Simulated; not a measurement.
The gradient vanishes at this geometry of hydrogen sulfide.

```xyz
3

S     -0.0203     0.6170    -0.0062
H     -0.9596    -0.3403     0.0129
H      0.9799    -0.2767    -0.0068
```
Charge 0, spin multiplicity 1.

A frequency calculation with frozen-core CCSD(T)/def2-TZVP, restricted follows. What does it show?

Minimum. Modes (cm⁻¹): 1229, 2716, 2731. No other multiplicity that converged ends lower.
